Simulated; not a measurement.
# What a trial cell of YF3 relaxes into

Level of theory: DFT PBE, scalar-relativistic, plane waves, PAW. Cutoff 420 eV, Γ-centred k mesh, Gaussian smearing, no spin polarisation in the final step.

The start puts YF3 on the AlF3 structure type (R-3c, No. 167), with Y in place of Al, at a guessed volume.

```
CELL_PARAMETERS angstrom
2.68474 1.55004 4.51811
-2.68474 1.55004 4.51811
0.00000 -3.10007 4.51811
ATOMIC_POSITIONS crystal
Y 0.50000 0.50000 0.50000
Y 0.00000 0.00000 0.00000
F 0.17750 0.32250 0.75000
F 0.75000 0.17750 0.32250
F 0.32250 0.75000 0.17750
F 0.82250 0.67750 0.25000
F 0.25000 0.82250 0.67750
F 0.67750 0.25000 0.82250
```

Steps on the 6×6×6 mesh (8 atoms). 12 of 15 steps are shown, and the free energy counts from the last. Trial steps that were taken back and renewals of the plane-wave basis can be among the rows.

```csv
step,ΔF (meV/atom),V (Å³/atom),P (GPa),largest force component (eV/Å)
1,717.7,14.10,54.28,1.826
2,215.7,16.22,19.42,0.818
4,76.4,17.08,-1.64,0.100
5,75.1,17.06,-0.24,0.009
6,38.2,17.06,3.24,0.013
7,29.6,17.66,2.01,0.014
9,27.9,19.74,-0.31,0.007
10,27.4,19.68,0.04,0.002
11,7.4,19.68,1.13,0.004
12,5.5,20.32,0.62,0.005
14,6.1,20.98,-0.21,0.004
15,0.0,20.98,-0.02,0.004
```

A final relaxation ran on a 6×6×6 mesh. The relaxed crystal, Pm-3m (No. 221):

```cif
data_structure
_symmetry_space_group_name_H-M 'Pm-3m'
_symmetry_Int_Tables_number 221
_cell_length_a 4.3790
_cell_length_b 4.3790
_cell_length_c 4.3790
_cell_angle_alpha 90.000
_cell_angle_beta 90.000
_cell_angle_gamma 90.000
_cell_volume 83.97
loop_
_atom_site_label
_atom_site_type_symbol
_atom_site_symmetry_multiplicity
_atom_site_Wyckoff_symbol
_atom_site_fract_x
_atom_site_fract_y
_atom_site_fract_z
_atom_site_occupancy
Y1 Y 1 a 0.00000 0.00000 0.00000 1
F1 F 3 d 0.00000 0.50000 0.00000 1
```

```json
{"Volume per atom": "20.99 Å³", "Density": "2.89 g/cm³", "Energy over the elements": "-4.113 eV/atom", "Gap on the 6×6×6 mesh": "7.20 eV"}
```

Formation energies are uncorrected and refer to the elements' standard structures at the same level (F₂ as a molecule).

The final run used a 6×6×6 mesh on its 8-atom cell and 0.02 eV smearing.

A structure relaxed within its symmetry needn't be a true minimum.

Time and hardware: 5 timed runs behind this (inputs of 2 to 8 atoms) needed 3.3 to 67 s of wall time each (median 7.2 s), on one thread of Intel Xeon 6975P-C (Granite Rapids), where recorded. Among them: PBE single point, 3.3 s; PBE cell relaxation (2 runs), 30 to 67 s each. Launch command of the longest: `dft run input.yaml --threads 1 --pin off --max-ram 2560MiB --backend cpu --events-out ev --progress --plain --runs-dir out`. Each time covers all that its run computed. Some hosts were shared with other jobs. The program was a development build.
